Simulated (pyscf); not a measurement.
O=B–OH + methane (CH₄) → O=B–OH + methane (CH₄) (concerted two-bond exchange: the hydroxyl H goes to carbon, a methane H to the other oxygen; singlet surface; H–O, C–H broken, H–O, C–H formed). Structures and frequencies: ωB97X-D3(BJ)/def2-SVP in PySCF. MP2 and CC: frozen core, UHF for open shells. ΔMP2 is the change of the MP2 total energy from the triple- to the quadruple-zeta basis. Energies in kcal/mol from the separated reactants.

```json
[
 {"level": "r²SCAN/def2-TZVP", "barrier": "…", "reaction energy": "0.0"},
 {"level": "PBE0-D3(BJ)/def2-TZVP", "barrier": "52.7", "reaction energy": "0.0"},
 {"level": "M06-2X/def2-TZVP", "barrier": "58.5", "reaction energy": "0.0"},
 {"level": "ωB97M-D3(BJ)/def2-TZVP", "barrier": "57.7", "reaction energy": "0.0"},
 {"level": "HF/def2-TZVP", "barrier": "84.7", "reaction energy": "0.0"},
 {"level": "CCSD/def2-TZVPP", "barrier": "65.2", "reaction energy": "0.0"},
 {"level": "CCSD(T)/def2-TZVPP + ΔMP2(QZVPP)", "barrier": "…", "reaction energy": "0.0"}
]
```

**Question.** Complete the blanks.

**Answer.** 
- r²SCAN/def2-TZVP, barrier: 51.3
- CCSD(T)/def2-TZVPP + ΔMP2(QZVPP), barrier: 60.3

Of the functionals in the table, M06-2X is closest to CCSD(T)/def2-TZVPP + ΔMP2(QZVPP) in the barrier (1.9 kcal/mol apart) and r²SCAN least close (9.0 kcal/mol); that level has limits of its own. The same reactants have a lower exit, to H₃C–B(OH)–OH (barrier +44.8 kcal/mol at ωB97M-D3(BJ)/def2-TZVP, against +57.7 kcal/mol here). A second saddle, where the two hydrogens swap on the same oxygen, lies higher at ωB97X-D3(BJ)/def2-SVP; still lower ones between these sides aren't ruled out. The CCSD(T) − MP2 part came from the unnamed code, without density fitting, on the same reference.
